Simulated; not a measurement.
`C=CCCS` + `O=CO` → `C=CCOC=O` + CH₃SH  (substitution at a C–C bond)

Calculated with an electronic-structure code (gas phase, PBE0-D4/def2-TZVP geometries, no zero-point term in ΔE). CCSD(T)/CBS adds triple-zeta CCSD(T) − MP2 to the extrapolated MP2 energy (def2 sets, frozen cores). This one scheme is used for every species. DFT in def2-TZVPP. One conformer a species, not always the lowest.

`C=CCCS`:

Z-matrix (Å, degrees):
```
C
C 1 1.496
C 1 1.516 2 116.1
H 1 1.095 2 109.0 3 123.7
H 1 1.099 2 107.8 3 -122.1
C 2 1.326 1 126.9 3 10.8
H 2 1.088 1 114.8 3 -170.3
S 3 1.814 1 114.5 2 73.6
H 3 1.092 1 109.8 2 -170.0
H 3 1.092 1 111.4 2 -51.8
H 6 1.083 2 121.0 1 178.7
H 6 1.085 2 122.5 1 -1.0
H 8 1.342 3 96.8 1 -53.8
```

`O=CO`:

Z-matrix (Å, degrees):
```
C
O 1 1.194
O 1 1.335 2 125.1
H 1 1.099 2 125.1 3 -180.0
H 3 0.969 1 107.3 2 0.0
```

`C=CCOC=O`:

Z-matrix (Å, degrees):
```
C
C 1 1.485
O 1 1.438 2 108.1
H 1 1.095 2 111.6 3 118.9
H 1 1.092 2 111.8 3 -120.4
C 2 1.324 1 123.6 3 126.9
H 2 1.087 1 116.0 3 -54.7
C 3 1.330 1 115.4 2 175.6
H 6 1.086 2 121.4 1 -2.1
H 6 1.083 2 121.5 1 177.5
O 8 1.196 3 125.9 1 0.2
H 8 1.100 3 109.2 1 -179.9
```

CH₃SH:

Z-matrix (Å, degrees):
```
C
S 1 1.806
H 1 1.089 2 111.5
H 1 1.089 2 111.5 3 -123.8
H 1 1.090 2 106.2 3 118.1
H 2 1.342 1 97.1 3 61.9
```

```
             level  ΔE (kJ/mol)  difference from CCSD(T)/CBS
            PBE-D4         39.4                         -0.8
           PBE0-D4         41.1                          0.9
            B2PLYP         31.8                         -8.4
            r2SCAN         34.5                         -5.7
     HF/def2-TZVPP         19.9                        -20.3
    MP2/def2-TZVPP         46.1                          5.9
CCSD(T)/def2-TZVPP         38.5                         -1.7
     HF/def2-QZVPP         19.3                        -20.9
SCS-MP2/def2-QZVPP         39.2                         -1.0
      HF/CBS(def2)         19.2                        -21.0
       CCSD(T)/CBS         40.2                            0
```

Largest T1 diagnostic among the species: 0.016.

The D4 term adds +8.7 kJ/mol with B3LYP and +4.7 kJ/mol with PBE0; it sums over pairs of atoms, weighted by their polarisabilities, and B3LYP, whose exchange is more repulsive, gets the larger term. In def2-TZVPP, CCSD(T) changes the Hartree–Fock value by +18.6 kJ/mol (the triples alone add +1.7 kJ/mol) and MP2 changes it by +26.1 kJ/mol.

B3LYP here is the variant with VWN-RPA as its local correlation; programs differ in this.

CCSD(T)/CBS has its own doubt, a few kJ/mol and more with outer-core shells, so smaller differences from it don't rank the levels.

Wall times of runs on species here (5 to 13 atoms): PBE-D4/def2-TZVPP single point (4 runs), 0.4 to 3.1 s each; PBE0-D4/def2-TZVPP single point (4 runs), 0.35 to 3.6 s each; PBE0-D4/def2-TZVP relaxation (4 runs), 2.7 to 29 s each; CCSD(T)/def2-TZVPP single point (4 runs), 1.4 s to 4.1 min each; PBE0-D4/def2-TZVP vibrational analysis (3 runs), 7.5 s to 1.8 min each; CCSD(T)/def2-QZVPP single point (2 runs), 14 s to 8 min each. They ran on 2 to 4 threads of various AMD EPYC, Arm Neoverse and Intel Xeon processors (where recorded). Some hosts were shared with other jobs. The program was a development build.
